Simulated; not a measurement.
TaSb: from a trial structure to a relaxed crystal

All numbers below come from DFT PBE, scalar-relativistic, plane waves, PAW. Cutoff 420 eV, Γ-centred k mesh, Gaussian smearing, no spin polarisation in the final step.

The start puts TaSb on the zinc blende structure type (F-43m, No. 216), with Ta in place of Zn, Sb in place of S, at a guessed volume.

```
Ta Sb
1.0
     0.00000    2.91925    2.91925
     2.91925    0.00000    2.91925
     2.91925    2.91925    0.00000
Ta Sb
1 1
Direct
  0.00000 0.00000 0.00000
  0.75000 0.75000 0.75000
```

Cell and atoms relax at zero pressure; the relaxation can't lower the symmetry of the start. After a coarse first stage the cell is made exact in the group found at 0.06 Å.

Energies over the elements count from the elements' standard structures at the same level, with no empirical corrections.

Question: Describe the relaxed structure.

Answer: It keeps F-43m (No. 216). The result has the zinc blende structure. Conventional cell: a = 6.285 Å. Ta is coordinated by 4 Sb at 2.72 Å; around Sb lie 4 Ta at 2.72 Å.

Space group F-43m (No. 216). a = 6.285 Å, b = 6.285 Å, c = 6.285 Å, α = 90.00°, β = 90.00°, γ = 90.00°
```tsv
atom	site	symmetry	x	y	z
Ta	4a	-43m	0.0000	0.0000	0.0000
Sb	4c	-43m	0.2500	0.2500	0.2500
```

Question: What are its volume, energy, density and gap?

Answer: The volume per atom is 31.04 Å³. The density is 8.10 g/cm³. The energy over the elements is 1.18 eV/atom. The gap on the 16×16×16 mesh is 0 eV (a metal).

The final run used a 16×16×16 mesh on its 2-atom cell and 0.10 eV smearing. The k mesh leaves about 4 meV/atom of noise in metals. Spin–orbit coupling is left out. Symmetry constrained the relaxation, so the result can be a saddle point. The steps took about 90 core-seconds in all.

Cost: 3 runs of about 1.4 core-minutes in all, on Arm Neoverse V1 (shared hosts).